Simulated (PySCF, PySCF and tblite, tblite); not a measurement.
**C6H12: conformers and averaged spectra**

Aim: find the conformers of C6H12 (`CC1CCCC1`), weigh them, and average their properties.

Programs: PySCF 2.14.0 with density-fitted response routines of our own, and tblite 0.8.0. All values are computed, except where a source is named. Atoms count from 0 throughout.

## 1. The molecule as given

18 atoms, charge 0, multiplicity 1; geometry from: MMFF94s geometry.

Bonds of the start (Å): C0–C1 1.52, C0–H6 1.09, C0–H7 1.09, C0–H8 1.09, C1–C2 1.53, C1–C5 1.53, C1–H9 1.10, C2–C3 1.54, C2–H10 1.10, C2–H11 1.09, C3–C4 1.55, C3–H12 1.11, C3–H13 1.11, C4–C5 1.53, C4–H14 1.11, C4–H15 1.11, C5–H16 1.09, C5–H17 1.10.

## 2. GFN2-xTB relaxation, conformer 1

Job settings and geometry (Å):

```
{"job": {"xc": "GFN2-xTB", "basis": "xTB", "kind": "relax"}, "charge": 0, "multiplicity": 1}
C      2.139700     0.231000    -0.154700
C      0.665600     0.007100    -0.456300
C     -0.224100     1.185900    -0.047600
C     -1.643300     0.597500     0.100700
C     -1.459000    -0.941600     0.123000
C      0.045300    -1.150800     0.326100
H      2.515700     1.091600    -0.704800
H      2.287900     0.411200     0.909000
H      2.724600    -0.641500    -0.439700
H      0.542300    -0.184400    -1.528700
H      0.126000     1.577500     0.915900
H     -0.187100     2.002500    -0.774500
H     -2.291000     0.900700    -0.744200
H     -2.121600     0.960800     1.029600
H     -2.060900    -1.428500     0.912700
H     -1.763600    -1.376300    -0.849900
H      0.383900    -2.130900    -0.022900
H      0.304600    -1.051900     1.388100
```

Started as:

```bash
OMP_NUM_THREADS=1 python ens_run.py task.json out
```

One launch serves the whole session.

The program printed:

```text
step      E/eV     max force
  0    -516.48471    0.535
  1    -516.49899    0.264
  2    -516.50563    0.194
  3    -516.50700    0.093
  4    -516.50759    0.050
  5    -516.50793    0.045
  6    -516.50820    0.036
  7    -516.50836    0.025
  8    -516.50846    0.020
  9    -516.50850    0.018
 10    -516.50853    0.017
 11    -516.50856    0.015
 12    -516.50861    0.016
 13    -516.50865    0.019
 14    -516.50871    0.017
 15    -516.50878    0.019
 16    -516.50885    0.019
 17    -516.50891    0.014
 18    -516.50895    0.012
 19    -516.50897    0.011
 20    -516.50900    0.014
 21    -516.50905    0.017
 22    -516.50909    0.017
 23    -516.50912    0.016
 24    -516.50915    0.016
 25    -516.50918    0.015
 26    -516.50921    0.015
 27    -516.50925    0.012
 28    -516.50928    0.012
 29    -516.50930    0.013
 30    -516.50932    0.010
 31    -516.50933    0.008
 32    -516.50934    0.005
 33    -516.50934    0.004
 34    -516.50935    0.005
 35    -516.50935    0.006
 36    -516.50935    0.003
```

Hardware: 1 thread of Arm Neoverse V2, shared host.

Relaxing gained 0.025 eV and moved the atoms by 0.02 Å on average (rms).

GFN2-xTB relaxation, conformer 2:

Job settings and geometry (Å):

```
{"job": {"xc": "GFN2-xTB", "basis": "xTB", "kind": "relax"}, "charge": 0, "multiplicity": 1}
C      1.719900    -0.252000     0.692500
C      0.845800     0.115400    -0.525800
C     -0.056800     1.297400    -0.238100
C     -1.284100     0.717300     0.454800
C     -1.335300    -0.765600     0.068400
C     -0.150300    -0.992900    -0.870300
H      2.385500     0.580500     0.939400
H      1.116100    -0.465900     1.585100
H      2.330900    -1.132500     0.478300
H      1.509000     0.318200    -1.359100
H      0.409100     2.085800     0.348800
H     -0.385200     1.744600    -1.191000
H     -2.205000     1.240600     0.193900
H     -1.171700     0.794700     1.548100
H     -1.254900    -1.387800     0.954300
H     -2.280500    -1.016900    -0.420300
H     -0.470800    -0.869700    -1.905000
H      0.269700    -2.004800    -0.765400
```

The program printed:

```text
step      E/eV     max force
  0    -516.45767    0.910
  1    -516.48280    0.196
  2    -516.48552    0.129
  3    -516.48757    0.105
  4    -516.48883    0.098
  5    -516.48996    0.069
  6    -516.49039    0.043
  7    -516.49069    0.034
  8    -516.49069    0.034
  9    -516.49081    0.029
 10    -516.49106    0.036
 11    -516.49115    0.038
 12    -516.49130    0.024
 13    -516.49141    0.026
 14    -516.49158    0.031
 15    -516.49177    0.037
 16    -516.49192    0.029
 17    -516.49198    0.014
 18    -516.49201    0.013
 19    -516.49204    0.016
 20    -516.49207    0.020
 21    -516.49211    0.015
 22    -516.49213    0.014
 23    -516.49215    0.014
 24    -516.49217    0.012
 25    -516.49218    0.009
 26    -516.49219    0.007
 27    -516.49220    0.008
 28    -516.49221    0.008
 29    -516.49222    0.009
 30    -516.49223    0.007
 31    -516.49224    0.010
 32    -516.49226    0.011
 33    -516.49227    0.011
 34    -516.49229    0.010
 35    -516.49231    0.010
 36    -516.49233    0.013
 37    -516.49234    0.013
 38    -516.49235    0.008
 39    -516.49236    0.005
 40    -516.49236    0.004
```

The energy fell by 0.035 eV, and the atoms moved 0.02 Å (root mean square).

## 3. DFT optimisation, start 1: PBE0-D3(BJ)/def2-SVP

Job settings and geometry (Å):

```
{"job": {"kind": "geom", "xc": "PBE0", "basis": "def2-SVP", "d3": "d3bj", "grid": 1, "maxiter": 40}, "charge": 0, "multiplicity": 1}
C      2.138048     0.233252    -0.141075
C      0.667137     0.008744    -0.457130
C     -0.228900     1.185739    -0.057683
C     -1.639239     0.593774     0.101105
C     -1.458887    -0.934944     0.131905
C      0.042141    -1.156117     0.310762
H      2.518433     1.094761    -0.685754
H      2.276098     0.411466     0.923620
H      2.725736    -0.638082    -0.422059
H      0.556251    -0.178037    -1.530558
H      0.118713     1.590896     0.894197
H     -0.200905     1.989350    -0.792513
H     -2.282487     0.886593    -0.728468
H     -2.105573     0.951799     1.018629
H     -2.040330    -1.400578     0.926624
H     -1.781294    -1.368932    -0.815693
H      0.366776    -2.127665    -0.059827
H      0.313028    -1.081805     1.365676
```

The program printed:

```text
step      E/eV     max force
  0     -6406.25515   0.7858
  1     -6406.30007   0.1499
  2     -6406.30108   0.0147
```

It took 23 s on 1 thread of Arm Neoverse V2, shared host; peak memory 0.57 GiB.

Relaxing gained 0.046 eV and moved the atoms by 0.04 Å on average (rms).

## 4. DFT optimisation, start 2: PBE0-D3(BJ)/def2-SVP

Job settings and geometry (Å):

```
{"job": {"kind": "geom", "xc": "PBE0", "basis": "def2-SVP", "d3": "d3bj", "grid": 1, "maxiter": 40}, "charge": 0, "multiplicity": 1}
C      1.697191    -0.248317     0.692988
C      0.852771     0.112790    -0.524953
C     -0.065450     1.306178    -0.250197
C     -1.277531     0.713631     0.479368
C     -1.330126    -0.771827     0.075462
C     -0.146771    -0.992296    -0.875072
H      2.364016     0.572495     0.949486
H      1.065660    -0.459191     1.551392
H      2.303553    -1.128116     0.486893
H      1.523146     0.317485    -1.364901
H      0.427721     2.081251     0.335107
H     -0.379465     1.745879    -1.198242
H     -2.193616     1.236737     0.207002
H     -1.155218     0.810997     1.558211
H     -1.233627    -1.409537     0.954297
H     -2.273460    -1.024083    -0.407776
H     -0.471651    -0.870423    -1.909643
H      0.284100    -1.987336    -0.771079
```

The program printed:

```text
step      E/eV     max force
  0     -6406.22271   0.6569
  1     -6406.26221   0.1415
  2     -6406.26310   0.0119
```

Run time: 23 s. Hardware: 1 thread of Arm Neoverse V2, shared host; peak memory 0.58 GiB.

Relaxing gained 0.040 eV and moved the atoms by 0.03 Å on average (rms).

## 5. Shieldings, conformer 1: WP04/pcSseg-1 in chloroform

Job settings and geometry (Å):

```
{"job": {"xc": "WP04", "basis": "pcSseg-1", "solvent": "chloroform", "kind": "nmr", "pop": true}, "charge": 0, "multiplicity": 1}
C      2.147841     0.231179    -0.169249
C      0.670433     0.012981    -0.435223
C     -0.232073     1.185212    -0.035185
C     -1.650437     0.595064     0.083748
C     -1.463880    -0.939020     0.133748
C      0.037474    -1.153358     0.323542
H      2.534465     1.100466    -0.724399
H      2.328516     0.413818     0.903403
H      2.746197    -0.645404    -0.463888
H      0.528326    -0.176636    -1.516587
H      0.105902     1.569061     0.943417
H     -0.171670     2.027437    -0.741778
H     -2.280372     0.885484    -0.771039
H     -2.161357     0.971960     0.982915
H     -2.066193    -1.417638     0.920147
H     -1.780505    -1.389319    -0.820969
H      0.385263    -2.138930    -0.023538
H      0.306816    -1.072143     1.392694
```

The program printed:

```text
coarse grid: 13960 points
cycle   1  E = -241.9498753942  dE =  3.195e-01  |g| = 6.739e-01  |ddm| = 3.695e+00
cycle   2  E = -241.8630924232  dE =  8.678e-02  |g| = 8.849e-01  |ddm| = 1.345e+00
cycle   3  E = -242.0737419204  dE = -2.106e-01  |g| = 6.723e-02  |ddm| = 8.380e-01
cycle   4  E = -242.0745742007  dE = -8.323e-04  |g| = 2.735e-02  |ddm| = 7.731e-02
cycle   5  E = -242.0747403159  dE = -1.661e-04  |g| = 6.699e-03  |ddm| = 2.241e-02
cycle   6  E = -242.0747509142  dE = -1.060e-05  |g| = 5.210e-04  |ddm| = 5.390e-03
cycle   7  E = -242.0747509755  dE = -6.131e-08  |g| = 1.870e-04  |ddm| = 6.349e-04
final grid: 131712 points
cycle   8  E = -242.1345038165  dE = -7.359e-05  |g| = 8.734e-03  |ddm| = 3.981e-02
cycle   9  E = -242.1344890774  dE =  1.474e-05  |g| = 1.157e-02  |ddm| = 1.710e-02
cycle  10  E = -242.1345241509  dE = -3.507e-05  |g| = 6.282e-04  |ddm| = 9.879e-03
cycle  11  E = -242.1345242230  dE = -7.205e-08  |g| = 2.727e-04  |ddm| = 7.344e-04
cycle  12  E = -242.1345242398  dE = -1.686e-08  |g| = 5.584e-05  |ddm| = 2.140e-04
cycle  13  E = -242.1345242406  dE = -7.320e-10  |g| = 4.675e-06  |ddm| = 5.035e-05
converged SCF energy = -242.1345242406

GIAO shielding tensors (ppm)
atom      isotropic    diamagn.    paramagn.     s11        s22        s33       span
  0 C      151.340     246.033     -94.693    135.816    145.623    172.582     36.767
  1 C      131.700     249.790    -118.090    109.918    138.764    146.418     36.501
  2 C      135.125     250.670    -115.544    108.039    137.535    159.802     51.763
  3 C      144.732     249.342    -104.611    115.793    155.479    162.924     47.132
  4 C      142.763     249.547    -106.784    115.947    152.370    159.971     44.025
  5 C      133.522     250.725    -117.203    109.374    135.681    155.512     46.138
  6 H       30.375      28.957       1.418     26.135     28.135     36.855     10.720
  7 H       30.919      30.490       0.429     27.460     29.125     36.171      8.711
  8 H       30.366      28.980       1.385     26.140     28.097     36.860     10.721
  9 H       30.134      33.707      -3.573     26.785     28.919     34.698      7.913
 10 H       30.606      32.924      -2.318     26.229     30.070     35.518      9.289
 11 H       30.013      31.455      -1.442     25.836     28.469     35.733      9.897
 12 H       30.034      30.059      -0.025     25.475     28.105     36.522     11.047
 13 H       30.036      29.995       0.041     25.574     28.048     36.485     10.911
 14 H       30.026      29.541       0.484     25.780     27.736     36.561     10.781
 15 H       30.127      30.880      -0.752     25.714     28.196     36.472     10.758
 16 H       30.111      31.502      -1.391     26.027     28.349     35.956      9.929
 17 H       30.680      33.049      -2.369     26.827     29.718     35.496      8.669
```

Wall time 18 s (1 thread of Arm Neoverse V2, shared host); peak memory 0.97 GiB.

Key values: HOMO -9.84 eV, LUMO -0.02 eV; dipole 0.08 D.

## 6. Single-point energy, conformer 1: PBE0/def2-TZVP in chloroform

Changed since step 5:

```diff
@@ -1,2 +1,2 @@
-{"job": {"xc": "WP04", "basis": "pcSseg-1", "solvent": "chloroform", "kind": "nmr", "pop": true}, "charge": 0, "multiplicity": 1}
+{"job": {"xc": "PBE0", "basis": "def2-TZVP", "solvent": "chloroform", "kind": "sp"}, "charge": 0, "multiplicity": 1}
 C      2.147841     0.231179    -0.169249
```

The program printed:

```text
coarse grid: 13960 points
cycle   1  E = -235.6248080419  dE =  4.646e-01  |g| = 4.244e-01  |ddm| = 2.848e+00
cycle   2  E = -235.6065040245  dE =  1.830e-02  |g| = 5.108e-01  |ddm| = 8.152e-01
cycle   3  E = -235.6745955283  dE = -6.809e-02  |g| = 4.155e-02  |ddm| = 4.777e-01
cycle   4  E = -235.6748739514  dE = -2.784e-04  |g| = 2.234e-02  |ddm| = 4.136e-02
cycle   5  E = -235.6749851777  dE = -1.112e-04  |g| = 4.172e-03  |ddm| = 1.538e-02
cycle   6  E = -235.6749891712  dE = -3.994e-06  |g| = 3.937e-04  |ddm| = 3.215e-03
final grid: 131712 points
cycle   7  E = -235.6606833319  dE = -9.181e-05  |g| = 8.733e-03  |ddm| = 1.032e-01
cycle   8  E = -235.6606739272  dE =  9.405e-06  |g| = 1.063e-02  |ddm| = 1.768e-02
cycle   9  E = -235.6607028786  dE = -2.895e-05  |g| = 6.677e-04  |ddm| = 8.784e-03
cycle  10  E = -235.6607029651  dE = -8.646e-08  |g| = 2.776e-04  |ddm| = 7.858e-04
cycle  11  E = -235.6607029823  dE = -1.727e-08  |g| = 5.299e-05  |ddm| = 2.426e-04
cycle  12  E = -235.6607029830  dE = -6.461e-10  |g| = 6.748e-06  |ddm| = 6.265e-05
converged SCF energy = -235.6607029830
```

Run time: 18 s. Hardware: 1 thread of Arm Neoverse V2, shared host; peak memory 0.98 GiB.

This run: HOMO -8.51 eV, LUMO 1.22 eV; dipole 0.11 D.

## 7. Shieldings, conformer 2: WP04/pcSseg-1 in chloroform

Job settings and geometry (Å):

```
{"job": {"xc": "WP04", "basis": "pcSseg-1", "solvent": "chloroform", "kind": "nmr", "pop": false}, "charge": 0, "multiplicity": 1}
C      1.696221    -0.249778     0.701929
C      0.858125     0.110937    -0.519319
C     -0.067690     1.305890    -0.262412
C     -1.275763     0.716021     0.483212
C     -1.330391    -0.775321     0.075364
C     -0.148175    -0.986740    -0.884808
H      2.372440     0.574452     0.978246
H      1.066845    -0.467693     1.580267
H      2.313826    -1.141475     0.510933
H      1.539512     0.315792    -1.362074
H      0.425149     2.120134     0.291272
H     -0.390627     1.725422    -1.229545
H     -2.204750     1.251909     0.237830
H     -1.145622     0.813780     1.572238
H     -1.232085    -1.421781     0.961331
H     -2.287551    -1.045982    -0.394929
H     -0.478287    -0.839794    -1.926492
H      0.280065    -1.999456    -0.824701
```

The program printed:

```text
coarse grid: 13960 points
cycle   1  E = -241.9471244829  dE =  3.126e-01  |g| = 6.793e-01  |ddm| = 3.673e+00
cycle   2  E = -241.8447877208  dE =  1.023e-01  |g| = 9.245e-01  |ddm| = 1.362e+00
cycle   3  E = -242.0719504766  dE = -2.272e-01  |g| = 6.987e-02  |ddm| = 8.670e-01
cycle   4  E = -242.0728852280  dE = -9.348e-04  |g| = 2.303e-02  |ddm| = 7.985e-02
cycle   5  E = -242.0729922366  dE = -1.070e-04  |g| = 8.599e-03  |ddm| = 2.060e-02
cycle   6  E = -242.0730097160  dE = -1.748e-05  |g| = 6.318e-04  |ddm| = 6.682e-03
cycle   7  E = -242.0730098073  dE = -9.126e-08  |g| = 2.480e-04  |ddm| = 8.701e-04
final grid: 131712 points
cycle   8  E = -242.1322496741  dE = -8.397e-05  |g| = 9.123e-03  |ddm| = 4.282e-02
cycle   9  E = -242.1322305627  dE =  1.911e-05  |g| = 1.261e-02  |ddm| = 1.813e-02
cycle  10  E = -242.1322717236  dE = -4.116e-05  |g| = 6.069e-04  |ddm| = 1.070e-02
cycle  11  E = -242.1322717946  dE = -7.095e-08  |g| = 2.199e-04  |ddm| = 7.555e-04
cycle  12  E = -242.1322718045  dE = -9.883e-09  |g| = 7.728e-05  |ddm| = 1.896e-04
cycle  13  E = -242.1322718059  dE = -1.414e-09  |g| = 5.799e-06  |ddm| = 6.382e-05
cycle  14  E = -242.1322718059  dE = -7.219e-12  |g| = 1.898e-06  |ddm| = 8.098e-06
converged SCF energy = -242.1322718059

GIAO shielding tensors (ppm)
atom      isotropic    diamagn.    paramagn.     s11        s22        s33       span
  0 C      151.625     248.894     -97.269    129.630    152.750    172.495     42.865
  1 C      132.837     249.021    -116.184    114.632    140.730    143.149     28.518
  2 C      135.761     250.051    -114.289    111.248    138.836    157.199     45.951
  3 C      145.884     249.307    -103.423    116.753    154.483    166.415     49.662
  4 C      145.895     249.290    -103.394    116.733    154.537    166.416     49.683
  5 C      135.794     250.051    -114.256    111.256    138.863    157.265     46.009
  6 H       30.761      30.026       0.735     26.550     28.364     37.369     10.819
  7 H       30.663      32.431      -1.767     26.388     30.511     35.091      8.703
  8 H       30.759      30.023       0.736     26.551     28.362     37.364     10.813
  9 H       29.775      31.945      -2.170     25.822     27.657     35.846     10.024
 10 H       30.277      31.458      -1.180     26.556     28.124     36.151      9.596
 11 H       30.141      31.598      -1.457     25.735     28.052     36.636     10.902
 12 H       30.065      29.582       0.483     25.502     27.944     36.749     11.248
 13 H       30.002      31.384      -1.382     26.391     27.571     36.045      9.654
 14 H       30.000      31.363      -1.362     26.375     27.575     36.052      9.677
 15 H       30.063      29.582       0.481     25.493     27.948     36.749     11.256
 16 H       30.137      31.591      -1.454     25.721     28.056     36.636     10.915
 17 H       30.275      31.456      -1.181     26.553     28.130     36.143      9.590
```

It took 18 s on 1 thread of Arm Neoverse V2, shared host; peak memory 0.94 GiB.

In short: HOMO -9.78 eV, LUMO -0.13 eV; dipole 0.06 D.

## 8. Single-point energy, conformer 2: PBE0/def2-TZVP in chloroform

Changed since step 7:

```diff
@@ -1,2 +1,2 @@
-{"job": {"xc": "WP04", "basis": "pcSseg-1", "solvent": "chloroform", "kind": "nmr", "pop": false}, "charge": 0, "multiplicity": 1}
+{"job": {"xc": "PBE0", "basis": "def2-TZVP", "solvent": "chloroform", "kind": "sp"}, "charge": 0, "multiplicity": 1}
 C      1.696221    -0.249778     0.701929
```

The program printed:

```text
coarse grid: 13960 points
cycle   1  E = -235.6222691897  dE =  4.581e-01  |g| = 4.288e-01  |ddm| = 2.855e+00
cycle   2  E = -235.5980096798  dE =  2.426e-02  |g| = 5.377e-01  |ddm| = 8.276e-01
cycle   3  E = -235.6726339533  dE = -7.462e-02  |g| = 4.330e-02  |ddm| = 4.955e-01
cycle   4  E = -235.6729702972  dE = -3.363e-04  |g| = 1.905e-02  |ddm| = 4.427e-02
cycle   5  E = -235.6730466707  dE = -7.637e-05  |g| = 5.347e-03  |ddm| = 1.469e-02
cycle   6  E = -235.6730532630  dE = -6.592e-06  |g| = 4.280e-04  |ddm| = 3.954e-03
final grid: 131712 points
cycle   7  E = -235.6589145324  dE = -1.022e-04  |g| = 9.040e-03  |ddm| = 1.208e-01
cycle   8  E = -235.6589021194  dE =  1.241e-05  |g| = 1.146e-02  |ddm| = 1.951e-02
cycle   9  E = -235.6589353312  dE = -3.321e-05  |g| = 6.702e-04  |ddm| = 9.261e-03
cycle  10  E = -235.6589354221  dE = -9.083e-08  |g| = 2.422e-04  |ddm| = 9.411e-04
cycle  11  E = -235.6589354342  dE = -1.219e-08  |g| = 7.578e-05  |ddm| = 2.532e-04
cycle  12  E = -235.6589354356  dE = -1.331e-09  |g| = 7.468e-06  |ddm| = 7.413e-05
cycle  13  E = -235.6589354356  dE = -1.148e-11  |g| = 2.834e-06  |ddm| = 1.354e-05
converged SCF energy = -235.6589354356
```

Run time: 20 s. Hardware: 1 thread of Arm Neoverse V2, shared host; peak memory 0.98 GiB.

This run: HOMO -8.44 eV, LUMO 1.12 eV; dipole 0.11 D.

(Continued in part 2 of 2.)
